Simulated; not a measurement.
**NaLi3: from a trial structure to a relaxed crystal**

These are results of DFT PBE, scalar-relativistic, plane waves, PAW, not measurements.

The start puts NaLi3 on the BiF3 (D0_3) structure type (Fm-3m, No. 225), with Na in place of Bi, Li in place of F, at a guessed volume.

Input of the last, converged step (default PAW datasets):

```yaml
crystal:
  lattice:
    - [0.0, 3.653043833, 3.653043833]
    - [3.653043833, 0.0, 3.653043833]
    - [3.653043833, 3.653043833, 0.0]
  atoms:
    - { symbol: Na, position: [0.0, 0.0, 0.0] }
    - { symbol: Li, position: [0.5, 0.5, 0.5] }
    - { symbol: Li, position: [0.25, 0.25, 0.25] }
    - { symbol: Li, position: [0.75, 0.75, 0.75] }
basis:
  ecutwfc: 420
kpoints:
  mp_grid: { grid: [12, 12, 12] }
hamiltonian:
  xc: pbe
scf:
  occupations: { method: gaussian, width: 0.1 }
output:
  forces: true
  stress: true
  eigenvalues: true
relax:
  adjacent_minimum: "off"
  f_tol: 0.01
  max_steps: 80
  cell: { stress_tol: 0.05 }
```

Launched as:

```bash
dft run input.yaml --threads 1 --pin off --max-ram 2560MiB --backend cpu --events-out ev --progress --plain --runs-dir out
```

Time: 9.1 s on 1 thread of Intel(R) Xeon(R) Processor @ 2.70GHz, with other jobs on the host, peak memory 0.43 GiB.

End of the output:

```
SCF converged after 5 iterations
Free energy (F): -2100.292732 eV
Harris-Foulkes:  -2100.292732 eV  (|F-HF|=2.73e-12)
Internal energy: -2100.283479 eV  (E = F + TS)
E sigma→0 (E₀):  -2100.288106 eV
Entropy (-TS):   -0.009252 eV (-2.313 meV/atom)
Fermi energy:    1.340585 eV
--- Per-component energies (eV) ---
  E_band       = -513.601502
  E_kinetic    = 183.257311
  E_local      = -1904.124709  (includes V_loc(G=0)·N_el)
  E_nonlocal   = 15.451431
  E_hartree    = 678.698273
  E_xc         = -68.368624
  E_vxc        = -87.913414  (∫ρ·V_xc dr)
  E_paw        = -326.115384  (= ΣΔE_a)
  E_vpaw       = -77.668706  (= ΣTr[D̂ρ^β])
  E_aug_tail   = 0.000046  (compensation charges beyond the density's cutoff)
  E_ewald      = -679.081824
  E_smearing   = -0.009252  (= −TS)
  E_closure    =  0.000000  (closes the sum)
  Σ components = -2100.292732   (vs F -2100.292732, Δ=0.00e0)
--- Forces (eV/Å), atoms counted from 1 ---
  atom   1  Na     0.00000000     0.00000000     0.00000000
  atom   2  Li     0.00000000     0.00000000     0.00000000
  atom   3  Li     0.00000000     0.00000000     0.00000000
  atom   4  Li     0.00000000     0.00000000     0.00000000
  max |Σ_I F_I| component: 2.89e-19 eV/Å
--- Stress (GPa, compression-positive) ---
        0.041050       0.000000       0.000000
        0.000000       0.041050       0.000000
        0.000000       0.000000       0.041050
  P = ⅓ Tr σ = 0.0410 GPa (0.410 kbar)
--- Relaxed structure (1 steps of the walk, 1 accepted, 1 SCFs on fresh bases) ---
  F+E_penalty+E_count = -2100.29273177 eV   max|allowed force component| = 2.168e-19 eV/Å   (the final SCF, on the basis selected at the relaxed cell)
  cell:  # Å, volume = 97.4978 Å³
    - [0.0, 3.653044, 3.653044]
    - [3.653044, 0.0, 3.653044]
    - [3.653044, 3.653044, 0.0]
  atoms:
    - { symbol: Na, position: [0.0, 0.0, 0.0] }
    - { symbol: Li, position: [0.5, 0.5, 0.5] }
    - { symbol: Li, position: [0.25, 0.25, 0.25] }
    - { symbol: Li, position: [0.75, 0.75, 0.75] }
```

Total energies depend on the potentials used, so only differences within one code and one set of settings carry meaning.

The result has space group Fm-3m (No. 225). Around Na lie 8 Li at 3.16 Å and 6 Li at 3.65 Å; Li on Wyckoff site b (1 atom of the primitive cell) has 8 Li at 3.16 Å and 6 Na at 3.65 Å; Li on Wyckoff site c (2 atoms of the primitive cell) has 4 Li at 3.16 Å, 4 Na at 3.16 Å and 6 Li at 3.65 Å.

Against the elements it lies at 0.05 eV/atom. Formation energies are uncorrected and refer to the elements' standard structures at the same level.

For metals, differences of a few meV/atom aren't resolved.

A later test with randomly moved atoms came back to it.